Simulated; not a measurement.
System: C₃H₇O, charge 1, singlet. C3H7O+ (SMILES CC(=[OH+])C).
B3LYP-D3(BJ)/def2-TZVP minimum from the program:
```xyz
11

O     -0.1277    -0.1231     1.3242
C     -0.0056    -0.0130     0.0592
C      0.0768     1.3013    -0.5922
C      0.0513    -1.2702    -0.6903
H     -0.2572     2.1201     0.0440
H      0.2834    -2.1171    -0.0493
H     -0.4715     1.2943    -1.5359
H      1.1316     1.4642    -0.8551
H      0.7423    -1.1891    -1.5306
H     -0.9464    -1.4230    -1.1283
H     -0.1955     0.7269     1.8013
```
Charge +1, spin multiplicity 1.

Total energies in cc-pVDZ, 24 correlated electrons, 4 frozen orbitals. Open shells are spin-unrestricted; no spin-orbit coupling. Cores are frozen in correlated methods. No relativity.

```
method    program  energy (Eh)  minus CCSDT(Q) (mEh)
--------  -------  -----------  --------------------
HF        unnamed   -192.30894                654.91
MP2       unnamed   -192.89732                 66.54
CCSD      unnamed   -192.94295                 20.90
CCSD(T)   unnamed   -192.96162                  2.24
CCSDT(Q)  unnamed   -192.96386                  0.00
```

Rough core times of the program's runs on a shared machine: CCSD(T) under 20 s, CCSDT(Q) 60 min.
